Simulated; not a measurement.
Molecule: CH$_{6}$BOSi, net charge 0, doublet state. SMILES: [B]([SiH2]C)O
Structure (B3LYP-D3(BJ)/def2-TZVP minimum search):
```
Si
H 1 1.4865
H 1 1.4865 2 107.22
C 1 1.8869 2 109.72 3 119.11
H 4 1.0913 1 110.80 2 61.33
H 4 1.0913 5 107.94 1 -121.49
H 4 1.0922 5 108.18 6 -116.85
B 1 2.0144 2 106.31 3 -113.39
O 8 1.3366 1 128.79 2 -122.99
H 9 0.9654 8 115.64 1 180.00
```
Charge 0, spin multiplicity 2.

Wanted: enthalpy of formation at 298 K, in kcal/mol. Conventions: non-relativistic; no spin-orbit coupling; dispersion terms only where a functional's name holds one; open shells spin-unrestricted; frozen cores in correlated levels. Basis-set limits of correlation are two-point, X^-3; Hartree-Fock from the larger set. First-principles rows: single points at B3LYP-D3(BJ) geometries, with unscaled harmonic terms from B3LYP/6-31G* at its own minima, enthalpies of formation by atomisation with measured atoms.

```
species      coefficient  E at HF/3-21G, Eh  E at B3LYP/def2-TZVPD, Eh  H(298 K) - E, kcal/mol
-----------  -----------  --------------------------  ----------------------------------  ----------------------
C[SiH2][B]O           +1                  -427.50992                          -431.35506                   49.24
B atom                -1                   -24.38976                           -24.66397                       -
C atom                -1                   -37.48107                           -37.85953                       -
H atom                -6                    -0.49620                            -0.50215                       -
O atom                -1                   -74.39366                           -75.09698                       -
Si atom               -1                  -287.34443                          -289.39218                       -
```

The atoms take no thermal term, since their enthalpies of formation at 0 K are used: the result is the sum of coefficient times E, plus the molecule's thermal term, plus number times (enthalpy of formation minus H(298) - H(0)) over the atoms. Measured values of the atoms (G2/97 table in ASE), kcal/mol:

| atom | number | enthalpy of formation of the gas at 0 K | H(298) - H(0) of the element's standard state |
|---|---|---|---|
| B | 1 | 136.20 | 0.29 |
| C | 1 | 169.98 | 0.25 |
| H | 6 | 51.63 | 1.01 |
| O | 1 | 58.99 | 1.04 |
| Si | 1 | 106.60 | 0.76 |

Coupled cluster is a level with limits of its own, used here on species with T1 under 0.025 (0.045 for open shells) and stable references: CCSD(T)/CBS(cc-pV(T+d)Z,cc-pV(Q+d)Z). Value to compare with, CCSD(T)/CBS(cc-pV(T+d)Z,cc-pV(Q+d)Z): -16.1 kcal/mol. 1 Eh = 627.5095 kcal/mol.

**Question.** Work the quantity out at each level, and compare with CCSD(T)/CBS(cc-pV(T+d)Z,cc-pV(Q+d)Z).

**Answer.** 
- HF/3-21G: the sum of coefficient times E is -0.92380 Eh, or -579.69 kcal/mol; the thermal terms add 49.24; the atoms' measured terms add 773.15. Result: 242.7 kcal/mol. Its difference against CCSD(T)/CBS(cc-pV(T+d)Z,cc-pV(Q+d)Z) is 258.8 kcal/mol.
- B3LYP/def2-TZVPD: the sum of coefficient times E is -1.32950 Eh, or -834.27 kcal/mol; the thermal terms add 49.24; the atoms' measured terms add 773.15. Result: -11.9 kcal/mol. Its difference against CCSD(T)/CBS(cc-pV(T+d)Z,cc-pV(Q+d)Z) is 4.2 kcal/mol.
